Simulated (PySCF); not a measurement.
# C4H4N2 (pyridazine) at 4 levels

Aim: a comparison of 4 runs (HF/STO-3G, PBE0/6-31G*, PBE0/def2-SVP, M06-2X/def2-TZVP) of C4H4N2 (pyridazine). The job is set up through a Python script.

Program for the calculation: PySCF 2.14.0.

## (1) The structure to begin with

C4H4N2 has 10 atoms, charge 0, and is taken as a singlet. SMILES: `c1ccnnc1`. The shape is that of a GFN2-xTB optimisation.

Bond lengths: C1–C2 1.381 Å, C2–C3 1.394 Å, C3–N4 1.319 Å, N4–N5 1.299 Å, C1–C6 1.394 Å, N5–C6 1.318 Å, C1–H7 1.080 Å, C2–H8 1.080 Å, C3–H9 1.081 Å, C6–H10 1.081 Å. Some angles: C1–C2–C3 116.7°, C2–C1–C6 116.7°, C2–C3–N4 122.8°, C3–N4–N5 120.4°, N4–N5–C6 120.4°, C1–C6–N5 122.8°, C1–C2–H8 122.0°, C3–C2–H8 121.2°, C2–C1–H7 122.0°, C6–C1–H7 121.2°. A long bond or contact: C3–C6 2.635 Å.

## (2) Energy and gradient at HF/STO-3G (run 1)

The input, input.py:

```python
# pyridazine
import pyscf.grad
from pyscf import gto, scf

mol = gto.M(
    atom='''
C      1.523308    -0.569242    -1.184934
C      0.182396    -1.909115     0.607793
C     -1.736091    -0.613953     1.865632
N     -2.284093     1.772525     1.402290
N     -1.023249     3.032670    -0.284045
C      0.821048     1.942922    -1.556227
H      3.044311    -1.411833    -2.252346
H      0.588102    -3.864849     1.025063
H     -2.885253    -1.513746     3.294397
H      1.769521     3.134621    -2.917624
''',
    max_memory=1860,
    verbose=3,
    basis='sto-3g',
    unit='bohr',
)

mf = scf.RHF(mol)
mf.conv_tol = 1e-10
mf.kernel()
if not mf.converged:
    mf = mf.newton().run(mf.mo_coeff, mf.mo_occ)

e_final = mf.e_tot
print(f'total energy: {e_final:.8f} hartree')
grad = mf.Gradients().kernel()
mf.analyze()
```

Started as:

```
$ OMP_NUM_THREADS=1 python input.py
```

The log of the run:

```text
converged SCF energy = -259.354746210067
total energy: -259.35474621 hartree
--------------- RHF gradients ---------------
         x                y                z
0 C     0.0036866554     0.0038023236    -0.0051117021
1 C    -0.0039275419    -0.0033690969     0.0050611513
2 C    -0.0137573827     0.0379030263    -0.0021042509
3 N     0.0565529043    -0.0014471707    -0.0520031910
4 N    -0.0090178673    -0.0673787513     0.0358336148
5 C    -0.0290238830     0.0237576183     0.0168353127
6 H    -0.0020483613     0.0010175589     0.0016292545
7 H    -0.0004614935     0.0025806754    -0.0007044753
8 H     0.0012821418     0.0039759611    -0.0030700862
9 H    -0.0032851719    -0.0008421447     0.0036343722
----------------------------------------------
**** MO energy ****
MO #1   energy= -15.3921368258482  occ= 2
MO #2   energy= -15.3917563829663  occ= 2
MO #3   energy= -11.095734538938   occ= 2
MO #4   energy= -11.0955721346248  occ= 2
MO #5   energy= -11.0793531356148  occ= 2
MO #6   energy= -11.0789778218534  occ= 2
MO #7   energy= -1.31859350471853  occ= 2
MO #8   energy= -1.06705342053333  occ= 2
MO #9   energy= -1.06352073357425  occ= 2
MO #10  energy= -0.845664173692766 occ= 2
MO #11  energy= -0.834051654693312 occ= 2
MO #12  energy= -0.691014473869746 occ= 2
MO #13  energy= -0.636022832471702 occ= 2
MO #14  energy= -0.622102750354909 occ= 2
MO #15  energy= -0.555193345211384 occ= 2
MO #16  energy= -0.538549989360672 occ= 2
MO #17  energy= -0.536543596961004 occ= 2
MO #18  energy= -0.408728407091863 occ= 2
MO #19  energy= -0.352412652051426 occ= 2
MO #20  energy= -0.339683180953227 occ= 2
MO #21  energy= -0.309793668966051 occ= 2
MO #22  energy= 0.217115637671724  occ= 0
MO #23  energy= 0.229048930093566  occ= 0
MO #24  energy= 0.465059746076172  occ= 0
MO #25  energy= 0.566602305090977  occ= 0
MO #26  energy= 0.618042023976992  occ= 0
MO #27  energy= 0.686176045680611  occ= 0
MO #28  energy= 0.690277589381159  occ= 0
MO #29  energy= 0.725961771466732  occ= 0
MO #30  energy= 0.801450772426511  occ= 0
MO #31  energy= 0.854653245304411  occ= 0
MO #32  energy= 0.864841982040534  occ= 0
MO #33  energy= 1.06755656320052   occ= 0
MO #34  energy= 1.07880706505675   occ= 0
 ** Mulliken atomic charges  **
charge of    0C =     -0.02624
charge of    1C =     -0.02624
charge of    2C =      0.01959
charge of    3N =     -0.09988
charge of    4N =     -0.09994
charge of    5C =      0.01965
charge of    6H =      0.05363
charge of    7H =      0.05359
charge of    8H =      0.05294
charge of    9H =      0.05289
Dipole moment(X, Y, Z, Debye):  2.09272, -3.04059, -0.70747
```

It took 1.6 s on 1 thread of Arm Neoverse V2, shared host; peak memory 0.12 GiB.

## (3) Energy and gradient at PBE0/6-31G(d) (spherical functions) (run 2)

The input, calc.py:

```python
from pyscf import gto, dft

system = gto.M(
    atom='''
C      1.523308    -0.569242    -1.184934
C      0.182396    -1.909115     0.607793
C     -1.736091    -0.613953     1.865632
N     -2.284093     1.772525     1.402290
N     -1.023249     3.032670    -0.284045
C      0.821048     1.942922    -1.556227
H      3.044311    -1.411833    -2.252346
H      0.588102    -3.864849     1.025063
H     -2.885253    -1.513746     3.294397
H      1.769521     3.134621    -2.917624
''',
    unit='bohr',
    verbose=4,
    spin=0,
    max_memory=1860,
    basis='6-31g*',
)

mf = dft.RKS(system)
mf.xc = 'pbe0'
mf.conv_tol = 1e-10
mf.grids.level = 5
mf.kernel()
if not mf.converged:
    mf = mf.newton().run(mf.mo_coeff, mf.mo_occ)

etot = mf.e_tot
print('E = %.10f Eh' % etot)
grad = mf.nuc_grad_method().kernel()
mf.analyze()
```

Started as:

```
$ OMP_NUM_THREADS=1 python calc.py
```

The log of the run:

```text
PySCF version 2.14.0

[... 101 lines left out ...]
MO #2   energy= -14.4237718016457  occ= 2
[... 8 lines left out ...]
MO #11  energy= -0.682856955681479 occ= 2
[... 8 lines left out ...]
MO #20  energy= -0.306287369583568 occ= 2
[... 8 lines left out ...]
MO #29  energy= 0.240877821175205  occ= 0
[... 8 lines left out ...]
MO #38  energy= 0.592624512033842  occ= 0
[... 8 lines left out ...]
MO #47  energy= 0.830213921020873  occ= 0
[... 8 lines left out ...]
MO #56  energy= 1.06026135991435   occ= 0
[... 8 lines left out ...]
MO #65  energy= 1.47776031428942   occ= 0
[... 8 lines left out ...]
MO #74  energy= 2.08035087088832   occ= 0
[... 8 lines left out ...]
MO #83  energy= 2.53971341837849   occ= 0
[... 8 lines left out ...]
MO #92  energy= 3.47978987172242   occ= 0
[... 66 lines left out ...]
pop of  4 N 3pz           0.00605
pop of  4 N 3dxy          0.00362
pop of  4 N 3dyz          0.00364
pop of  4 N 3dz^2         0.00163
pop of  4 N 3dxz          0.00209
pop of  4 N 3dx2-y2       0.00260
pop of  5 C 1s            1.99990
pop of  5 C 2s            0.96963
pop of  5 C 3s            0.00649
pop of  5 C 2px           0.97388
pop of  5 C 2py           1.02599
pop of  5 C 2pz           1.01113
pop of  5 C 3px           0.00696
pop of  5 C 3py           0.01127
pop of  5 C 3pz           0.00367
pop of  5 C 3dxy          0.00172
pop of  5 C 3dyz          0.00166
pop of  5 C 3dz^2         0.00122
pop of  5 C 3dxz          0.00214
pop of  5 C 3dx2-y2       0.00182
pop of  6 H 1s            0.86150
pop of  6 H 2s            0.00991
pop of  7 H 1s            0.86156
pop of  7 H 2s            0.00990
pop of  8 H 1s            0.86170
pop of  8 H 2s            0.01047
pop of  9 H 1s            0.86181
pop of  9 H 2s            0.01046
 ** Mulliken atomic charges  **
charge of    0C =     -0.10443
charge of    1C =     -0.10441
charge of    2C =     -0.01756
charge of    3N =     -0.13443
charge of    4N =     -0.13438
charge of    5C =     -0.01747
charge of    6H =      0.12859
charge of    7H =      0.12854
charge of    8H =      0.12783
charge of    9H =      0.12773
Dipole moment(X, Y, Z, Debye):  2.26534, -3.29122, -0.76573
```

It took 35 s on 1 thread of Arm Neoverse V2, shared host; peak memory 0.94 GiB.

Run 3 isn't shown in full; the table further down has it.

## (4) Energy and forces at M06-2X/def2-TZVP (run 4)

The input, geometry.xyz:

```xyz
10

C      0.806100    -0.301230    -0.627040
C      0.096520    -1.010260     0.321630
C     -0.918700    -0.324890     0.987250
N     -1.208690     0.937980     0.742060
N     -0.541480     1.604820    -0.150310
C      0.434480     1.028150    -0.823520
H      1.610980    -0.747110    -1.191890
H      0.311210    -2.045190     0.542440
H     -1.526810    -0.801040     1.743320
H      0.936390     1.658770    -1.543940
```

The input, input.py:

```python
import pyscf.grad
from pyscf import gto, dft

molecule = gto.Mole()
molecule.atom = 'geometry.xyz'
molecule.spin = 0
molecule.verbose = 3
molecule.max_memory = 1860
molecule.basis = 'def2-tzvp'
molecule.charge = 0
molecule.build()

mf = dft.RKS(molecule)
mf.xc = 'm06-2x'
mf.grids.level = 5
mf.conv_tol = 1e-10
mf.kernel()
if not mf.converged:
    mf = mf.newton().run(mf.mo_coeff, mf.mo_occ)

etot = mf.e_tot
print('E = %.10f Eh' % etot)
grad = mf.Gradients().kernel()
dip = mf.dip_moment()
pop, q = mf.mulliken_pop()
```

Started as:

```
$ OMP_NUM_THREADS=1 python input.py
```

The log of the run:

```text
converged SCF energy = -264.271790417105
[... 9 lines left out ...]
Dipole moment(X, Y, Z, Debye):  2.30757, -3.35266, -0.77993
[... 182 lines left out ...]
pop of  5 C 4f-1          0.00074
pop of  5 C 4f+0          0.00079
pop of  5 C 4f+1          0.00172
pop of  5 C 4f+2          0.00175
pop of  5 C 4f+3          0.00175
pop of  6 H 1s            0.27695
pop of  6 H 2s            0.47427
pop of  6 H 3s            0.07719
pop of  6 H 2px           0.00924
pop of  6 H 2py           0.00482
pop of  6 H 2pz           0.00622
pop of  7 H 1s            0.27692
pop of  7 H 2s            0.47427
pop of  7 H 3s            0.07724
pop of  7 H 2px           0.00366
pop of  7 H 2py           0.01291
pop of  7 H 2pz           0.00372
pop of  8 H 1s            0.27906
pop of  8 H 2s            0.47602
pop of  8 H 3s            0.07422
pop of  8 H 2px           0.00682
pop of  8 H 2py           0.00467
pop of  8 H 2pz           0.00889
pop of  9 H 1s            0.27900
pop of  9 H 2s            0.47601
pop of  9 H 3s            0.07433
pop of  9 H 2px           0.00540
pop of  9 H 2py           0.00672
pop of  9 H 2pz           0.00826
 ** Mulliken atomic charges  **
charge of    0C =     -0.11764
charge of    1C =     -0.11764
charge of    2C =     -0.07108
charge of    3N =     -0.11287
charge of    4N =     -0.11276
charge of    5C =     -0.07117
charge of    6H =      0.15130
charge of    7H =      0.15128
charge of    8H =      0.15031
charge of    9H =      0.15028
```

Run time: 6.5 min. Hardware: 1 thread of Arm Neoverse V2, shared host; peak memory 1.8 GiB.

## (5) Overview of the runs

| run | level | integration grid | energy (Eh) | dipole moment (D) | HOMO energy (eV) | LUMO energy (eV) | wall time |
| --- | --- | --- | --- | --- | --- | --- | --- |
| 1 | HF/STO-3G | – | -259.354746 | 3.76 | -8.43 | 5.91 | 1.6 s |
| 2 | PBE0/6-31G* (spherical functions) | 5 | -263.974614 | 4.07 | -6.39 | -1.10 | 35 s |
| 3 | PBE0/def2-SVP | 5 | -263.783772 | 4.07 | -6.44 | -1.34 | 38 s |
| 4 | M06-2X/def2-TZVP | 5 | -264.271790 | 4.14 | -8.18 | -0.52 | 6.5 min |

## (6) Results

| quantity | value |
| --- | --- |
| run 4: total energy | -264.27179 Eh |
| run 4: dipole moment | 4.14 D |
| run 4: HOMO energy | -8.18 eV |
| run 4: LUMO energy | -0.52 eV |
| run 4: HOMO–LUMO gap | 7.66 eV |
| run 4: largest force on an atom | 0.962 eV/Å |

In words: The dipole moment (its size) runs from 3.76 D (HF/STO-3G) to 4.14 D (M06-2X/def2-TZVP). The two ends differ in method and basis. The HOMO–LUMO gap runs from 5.10 eV (PBE0/def2-SVP) to 14.34 eV (HF/STO-3G). Totals of different functionals can't be ranked against each other. In run 1 the basis is minimal, so the values are rough. All runs together took 7.8 min, the longest 6.5 min.
